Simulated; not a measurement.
Spin states of silicon monoxide, started from a rough parent molecule geometry. Each multiplicity (1, 3) was relaxed separately, from its own r2SCANh/def2-TZVP geometry; that of the singlet:

```xyz
2

Si     0.7546     0.0146    -0.0043
O     -0.7546    -0.0146     0.0043
```

Charge 0. Energies are electronic, without zero-point terms. Runs at multiplicity 5 are not shown (unconverged, doubtful or too high), so this orders the listed states alone. The multiplicity alone is fixed; the spatial state is the one that the search reached.

Results with frozen-core CCSD(T)/def2-TZVP (restricted for the singlet, unrestricted otherwise):

```
state    ΔE (kcal/mol)  <S²> of the reference  point group     bonding  Hessian
-------  -------------  ---------------------  -----------  ----------  -------
singlet            0.0                   0.00          C∞v  same bonds  minimum
triplet           96.1                   2.04          C∞v  same bonds  minimum
```

- singlet: Distances (Å): Si1–O2 1.522.
- triplet: Distances (Å): Si1–O2 1.725.

singlet: The T1 diagnostic is 0.027, a warning sign for a single-reference method.
